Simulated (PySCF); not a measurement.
**[BCl2]+ (SMILES Cl[B+]Cl): levels of theory compared**

Wanted: a comparison of 5 runs (HF/cc-pVDZ, PBE/STO-3G, B3LYP/6-31G*, PBE0/def2-SVP) of [BCl2]+. 

Program for the calculation: PySCF 2.14.0.

### Step 1. Starting point

[BCl2]+ has 3 atoms, charge +1, and is taken as a singlet. As SMILES, `Cl[B+]Cl`. Geometry: relaxed at PBE0-D4/def2-TZVP.

Bond lengths: Cl1–B2 1.610 Å, B2–Cl3 1.610 Å. Angles: Cl1–B2–Cl3 180.0°.

### Step 2. Energy and forces at HF/cc-pVDZ (run 1)

input.py

```python
from pyscf import gto, scf

mol = gto.M(
    atom='''
Cl    -2.396022     1.484720    -1.143851
B      0.000019     0.000038     0.000000
Cl     2.396003    -1.484758     1.143832
''',
    unit='bohr',
    max_memory=1860,
    verbose=3,
    basis='cc-pvdz',
    charge=1,
    spin=0,
)

mf = scf.RHF(mol)
mf.conv_tol = 1e-10
mf.kernel()
if not mf.converged:
    mf = mf.newton().run(mf.mo_coeff, mf.mo_occ)

e_tot = mf.e_tot
print('Final energy', e_tot)
grad = mf.nuc_grad_method().kernel()
dip = mf.dip_moment()
pop, q = mf.mulliken_pop()
```

Command:

```
OMP_NUM_THREADS=1 python input.py
```

Log:

```text
converged SCF energy = -943.446659458487
Final energy -943.4466594584866
--------------- RHF gradients ---------------
         x                y                z
0 Cl     0.0078755384    -0.0048815387     0.0037598045
1 B    -0.0000001621     0.0000026954    -0.0000002201
2 Cl    -0.0078753763     0.0048788433    -0.0037595844
----------------------------------------------

WARN: System has nonzero charge 1; the dipole moment is origin-dependent.
Location of origin: [0. 0. 0.]

Dipole moment(X, Y, Z, Debye):  0.00002,  0.00006, -0.00001
 ** Mulliken pop  **
pop of  0 Cl 1s           2.00009
pop of  0 Cl 2s           2.01336
pop of  0 Cl 3s           0.96728
pop of  0 Cl 4s           0.88840
pop of  0 Cl 2px          1.99968
pop of  0 Cl 2py          1.99960
pop of  0 Cl 2pz          1.99958
pop of  0 Cl 3px          0.95154
pop of  0 Cl 3py          1.02862
pop of  0 Cl 3pz          1.04815
pop of  0 Cl 4px          0.50820
pop of  0 Cl 4py          0.61802
pop of  0 Cl 4pz          0.64584
pop of  0 Cl 3dxy         0.01389
pop of  0 Cl 3dyz         0.00493
pop of  0 Cl 3dz^2        0.00561
pop of  0 Cl 3dxz         0.01066
pop of  0 Cl 3dx2-y2      0.00963
pop of  1 B 1s            2.00306
pop of  1 B 2s            0.68389
pop of  1 B 3s            0.16833
pop of  1 B 2px           0.58149
pop of  1 B 2py           0.39145
pop of  1 B 2pz           0.34330
pop of  1 B 3px           0.02342
pop of  1 B 3py           0.06170
pop of  1 B 3pz           0.07140
pop of  1 B 3dxy          0.04896
pop of  1 B 3dyz          0.02898
pop of  1 B 3dz^2         0.03960
pop of  1 B 3dxz          0.05349
pop of  1 B 3dx2-y2       0.07475
pop of  2 Cl 1s           2.00009
pop of  2 Cl 2s           2.01336
pop of  2 Cl 3s           0.96728
pop of  2 Cl 4s           0.88840
pop of  2 Cl 2px          1.99968
pop of  2 Cl 2py          1.99960
pop of  2 Cl 2pz          1.99958
pop of  2 Cl 3px          0.95155
pop of  2 Cl 3py          1.02861
pop of  2 Cl 3pz          1.04815
pop of  2 Cl 4px          0.50822
pop of  2 Cl 4py          0.61801
pop of  2 Cl 4pz          0.64584
pop of  2 Cl 3dxy         0.01389
pop of  2 Cl 3dyz         0.00493
pop of  2 Cl 3dz^2        0.00561
pop of  2 Cl 3dxz         0.01066
pop of  2 Cl 3dx2-y2      0.00963
 ** Mulliken atomic charges  **
charge of    0Cl =      0.28691
charge of    1B =      0.42619
charge of    2Cl =      0.28691
```

Run time: 5.4 s. Hardware: 1 thread of Intel Xeon at 2.50GHz (Skylake/Cascade Lake), shared host; peak memory 0.12 GiB.

### Step 3. Energy and forces at PBE/STO-3G (run 2)

calc.py

```python
# Cl[B+]Cl
from pyscf import gto, dft

mol = gto.M(
    atom='Cl -1.267920 0.785680 -0.605300; B 0.000010 0.000020 0.000000; Cl 1.267910 -0.785700 0.605290',
    basis='sto-3g',
    max_memory=1860,
    charge=1,
    verbose=3,
)

mf = dft.RKS(mol)
mf.xc = 'pbe'
mf.grids.level = 5
mf.conv_tol = 1e-10
mf.kernel()
if not mf.converged:
    mf = mf.newton().run(mf.mo_coeff, mf.mo_occ)

e_final = mf.e_tot
print('E = %.10f Eh' % e_final)
grad = mf.nuc_grad_method().kernel()
mf.analyze()
```

Command:

```
OMP_NUM_THREADS=1 python calc.py
```

Log:

```text
converged SCF energy = -934.208882291696
E = -934.2088822917 Eh
--------------- RKS gradients ---------------
         x                y                z
0 Cl     0.0444098289    -0.0275167323     0.0212007566
1 B    -0.0000016431     0.0000008602    -0.0000007756
2 Cl    -0.0444081907     0.0275158708    -0.0211999850
----------------------------------------------
**** MO energy ****
MO #1   energy= -100.090044185884  occ= 2
MO #2   energy= -100.09004042312   occ= 2
MO #3   energy= -9.42598407253598  occ= 2
MO #4   energy= -9.42589034275637  occ= 2
MO #5   energy= -7.27793491222111  occ= 2
MO #6   energy= -7.27788190480882  occ= 2
MO #7   energy= -7.26405009772922  occ= 2
MO #8   energy= -7.26404984593427  occ= 2
MO #9   energy= -7.26369531962276  occ= 2
MO #10  energy= -7.26369506782976  occ= 2
MO #11  energy= -6.83009231315594  occ= 2
MO #12  energy= -1.10773941919165  occ= 2
MO #13  energy= -1.09004209082913  occ= 2
MO #14  energy= -0.730961107300079 occ= 2
MO #15  energy= -0.69652532089576  occ= 2
MO #16  energy= -0.643408589254766 occ= 2
MO #17  energy= -0.643408463004896 occ= 2
MO #18  energy= -0.583561572198789 occ= 2
MO #19  energy= -0.583561400432902 occ= 2
MO #20  energy= -0.332322681537583 occ= 0
MO #21  energy= -0.332322594742521 occ= 0
MO #22  energy= -0.228711648227495 occ= 0
MO #23  energy= 0.0998246947914596 occ= 0
 ** Mulliken atomic charges  **
charge of    0Cl =      0.39279
charge of    1B =      0.21442
charge of    2Cl =      0.39279

WARN: System has nonzero charge 1; the dipole moment is origin-dependent.
Location of origin: [0. 0. 0.]

Dipole moment(X, Y, Z, Debye):  0.00002,  0.00005, -0.00001
```

Run time: 7.2 s. Hardware: 1 thread of Intel Xeon at 2.50GHz (Skylake/Cascade Lake), shared host; peak memory 0.3 GiB.

Run 3 isn't shown in full; the table further down has it.

### Step 4. Energy and forces at PBE0/def2-SVP (run 4)

start.xyz

```xyz
3
BCl2
Cl    -1.267920     0.785680    -0.605300
B      0.000010     0.000020     0.000000
Cl     1.267910    -0.785700     0.605290
```

input.py

```python
from pyscf import gto, dft

mol = gto.Mole()
mol.atom = 'start.xyz'
mol.charge = 1
mol.max_memory = 1860
mol.basis = 'def2-svp'
mol.verbose = 3
mol.build()

ks = dft.RKS(mol, xc='pbe0')
ks.conv_tol = 1e-10
ks.grids.level = 5
ks.kernel()
if not ks.converged:
    ks = ks.newton().run(ks.mo_coeff, ks.mo_occ)

e_tot = ks.e_tot
print(f'total energy: {e_tot:.8f} hartree')
grad = ks.nuc_grad_method().kernel()
ks.analyze()
```

Command:

```
OMP_NUM_THREADS=1 python input.py
```

Log:

```text
converged SCF energy = -944.334998012037
total energy: -944.33499801 hartree
--------------- RKS gradients ---------------
         x                y                z
0 Cl     0.0050874119    -0.0031550175     0.0024283572
1 B    -0.0000001874     0.0000024717    -0.0000002192
2 Cl    -0.0050872249     0.0031525462    -0.0024281383
----------------------------------------------
**** MO energy ****
MO #1   energy= -102.002464221381  occ= 2
MO #2   energy= -102.002402098141  occ= 2
MO #3   energy= -9.85412294139849  occ= 2
MO #4   energy= -9.85407026483435  occ= 2
MO #5   energy= -7.59272492667184  occ= 2
MO #6   energy= -7.5926743450499   occ= 2
MO #7   energy= -7.58658221445519  occ= 2
MO #8   energy= -7.58658214968849  occ= 2
MO #9   energy= -7.58656405829108  occ= 2
MO #10  energy= -7.58656399353942  occ= 2
MO #11  energy= -7.21354365718086  occ= 2
MO #12  energy= -1.19095658606482  occ= 2
MO #13  energy= -1.1767446644983   occ= 2
MO #14  energy= -0.79859967485181  occ= 2
MO #15  energy= -0.756158600525342 occ= 2
MO #16  energy= -0.685215456937759 occ= 2
MO #17  energy= -0.685215368143599 occ= 2
MO #18  energy= -0.63165576376828  occ= 2
MO #19  energy= -0.631655664263102 occ= 2
MO #20  energy= -0.303456352073232 occ= 0
MO #21  energy= -0.303456304596332 occ= 0
MO #22  energy= -0.221644454050515 occ= 0
MO #23  energy= -0.066475410600134 occ= 0
MO #24  energy= -0.0327882243437183 occ= 0
MO #25  energy= 0.058251074196275  occ= 0
MO #26  energy= 0.0586169143903602 occ= 0
MO #27  energy= 0.0586169434151381 occ= 0
MO #28  energy= 0.292547629377847  occ= 0
MO #29  energy= 0.292547698602097  occ= 0
MO #30  energy= 0.38535540411675   occ= 0
MO #31  energy= 0.430306871200457  occ= 0
MO #32  energy= 0.430307012173035  occ= 0
MO #33  energy= 0.435549947604173  occ= 0
MO #34  energy= 0.478334219350187  occ= 0
MO #35  energy= 0.47833437745802   occ= 0
MO #36  energy= 0.534077427371459  occ= 0
MO #37  energy= 0.534077607928276  occ= 0
MO #38  energy= 0.551023807265684  occ= 0
MO #39  energy= 0.622021192621594  occ= 0
MO #40  energy= 0.622021299992954  occ= 0
MO #41  energy= 0.774830433869397  occ= 0
MO #42  energy= 0.785278585366269  occ= 0
MO #43  energy= 0.785278674538046  occ= 0
MO #44  energy= 0.799346259004173  occ= 0
MO #45  energy= 0.799346288995094  occ= 0
MO #46  energy= 1.06685662793501   occ= 0
MO #47  energy= 1.2251287084889    occ= 0
MO #48  energy= 1.25788657628609   occ= 0
MO #49  energy= 1.25788666209999   occ= 0
MO #50  energy= 1.80822537922912   occ= 0
 ** Mulliken atomic charges  **
charge of    0Cl =      0.36437
charge of    1B =      0.27126
charge of    2Cl =      0.36437

WARN: System has nonzero charge 1; the dipole moment is origin-dependent.
Location of origin: [0. 0. 0.]

Dipole moment(X, Y, Z, Debye):  0.00001,  0.00004, -0.00001
```

It took 14 s on 1 thread of Intel Xeon at 2.50GHz (Skylake/Cascade Lake), shared host; peak memory 0.51 GiB.

### Step 5. Energy and forces at B3LYP/6-31G(d) (Cartesian functions) (run 5)

input.py

```python
from pyscf import gto, dft

mol = gto.M(
    atom='''
Cl      -1.267920       0.785680      -0.605300
B        0.000010       0.000020       0.000000
Cl       1.267910      -0.785700       0.605290
''',
    verbose=3,
    spin=0,
    max_memory=1860,
    charge=1,
    basis='6-31g*',
    cart=True,
)

mf = dft.RKS(mol)
mf.xc = 'b3lyp'
mf.conv_tol = 1e-10
mf.grids.level = 5
mf.kernel()
if not mf.converged:
    mf = mf.newton().run(mf.mo_coeff, mf.mo_occ)

e_tot = mf.e_tot
print('Final energy', e_tot)
grad = mf.nuc_grad_method().kernel()
dip = mf.dip_moment()
pop, q = mf.mulliken_pop()
```

Command:

```
OMP_NUM_THREADS=1 python input.py
```

Log:

```text
converged SCF energy = -944.971218495602
Final energy -944.9712184956021
--------------- RKS gradients ---------------
         x                y                z
0 Cl     0.0070413564    -0.0043625032     0.0033622577
1 B    -0.0000002168     0.0000021265    -0.0000002133
2 Cl    -0.0070411425     0.0043603744    -0.0033620482
----------------------------------------------

WARN: System has nonzero charge 1; the dipole moment is origin-dependent.
Location of origin: [0. 0. 0.]

Dipole moment(X, Y, Z, Debye):  0.00000,  0.00004, -0.00002
 ** Mulliken pop  **
pop of  0 Cl 1s           1.99865
pop of  0 Cl 2s           1.98866
pop of  0 Cl 3s           1.50152
pop of  0 Cl 4s           0.51583
pop of  0 Cl 2px          1.99013
pop of  0 Cl 2py          1.99118
pop of  0 Cl 2pz          1.99145
pop of  0 Cl 3px          1.13954
pop of  0 Cl 3py          1.21938
pop of  0 Cl 3pz          1.23960
pop of  0 Cl 4px          0.30544
pop of  0 Cl 4py          0.41055
pop of  0 Cl 4pz          0.43717
pop of  0 Cl 3dxx        -0.00408
pop of  0 Cl 3dxy         0.01047
pop of  0 Cl 3dxz         0.00807
pop of  0 Cl 3dyy        -0.01605
pop of  0 Cl 3dyz         0.00374
pop of  0 Cl 3dzz        -0.01842
pop of  1  B 1s           1.99115
pop of  1  B 2s           0.64018
pop of  1  B 3s           0.26901
pop of  1  B 2px          0.55952
pop of  1  B 2py          0.41189
pop of  1  B 2pz          0.37449
pop of  1  B 3px          0.00906
pop of  1  B 3py          0.10197
pop of  1  B 3pz          0.12551
pop of  1  B 3dxx         0.04099
pop of  1  B 3dxy         0.01917
pop of  1  B 3dxz         0.01932
pop of  1  B 3dyy         0.00599
pop of  1  B 3dyz         0.01016
pop of  1  B 3dzz        -0.00411
pop of  2 Cl 1s           1.99865
pop of  2 Cl 2s           1.98866
pop of  2 Cl 3s           1.50152
pop of  2 Cl 4s           0.51582
pop of  2 Cl 2px          1.99013
pop of  2 Cl 2py          1.99118
pop of  2 Cl 2pz          1.99145
pop of  2 Cl 3px          1.13956
pop of  2 Cl 3py          1.21937
pop of  2 Cl 3pz          1.23961
pop of  2 Cl 4px          0.30546
pop of  2 Cl 4py          0.41054
pop of  2 Cl 4pz          0.43718
pop of  2 Cl 3dxx        -0.00408
pop of  2 Cl 3dxy         0.01047
pop of  2 Cl 3dxz         0.00807
pop of  2 Cl 3dyy        -0.01605
pop of  2 Cl 3dyz         0.00374
pop of  2 Cl 3dzz        -0.01842
 ** Mulliken atomic charges  **
charge of    0Cl =      0.28715
charge of    1B =      0.42569
charge of    2Cl =      0.28715
```

Run time: 14 s. Hardware: 1 thread of Intel Xeon at 2.50GHz (Skylake/Cascade Lake), shared host; peak memory 0.54 GiB.

### Step 6. The series

| run | level | integration grid | Cartesian functions | energy (Eh) | HOMO energy (eV) | LUMO energy (eV) | HOMO–LUMO gap (eV) | wall time |
| --- | --- | --- | --- | --- | --- | --- | --- | --- |
| 1 | HF/cc-pVDZ | – | no | -943.446659 | -20.34 | -4.30 | 16.05 | 5.4 s |
| 2 | PBE/STO-3G | 5 | no | -934.208882 | -15.88 | -9.04 | 6.84 | 7.2 s |
| 3 | B3LYP/6-31G* (spherical functions) | 5 | no | -944.964583 | -16.78 | -8.51 | 8.28 | 14 s |
| 4 | PBE0/def2-SVP | 5 | no | -944.334998 | -17.19 | -8.26 | 8.93 | 14 s |
| 5 | B3LYP/6-31G* (Cartesian functions) | 5 | yes | -944.971218 | -16.78 | -8.51 | 8.27 | 14 s |

### Step 7. What came out

| quantity | value |
| --- | --- |
| run 5: total energy | -944.97122 Eh |
| run 5: HOMO energy | -16.78 eV |
| run 5: LUMO energy | -8.51 eV |
| run 5: HOMO–LUMO gap | 8.27 eV |
| run 5: largest force on an atom | 0.460 eV/Å |

In words: The HOMO–LUMO gap runs from 6.84 eV (PBE/STO-3G) to 16.05 eV (HF/cc-pVDZ). The two ends differ in method and basis. Totals of different functionals can't be ranked against each other. In run 2 the basis is minimal, so the values are rough. All runs together took 55 s, the longest 14 s.
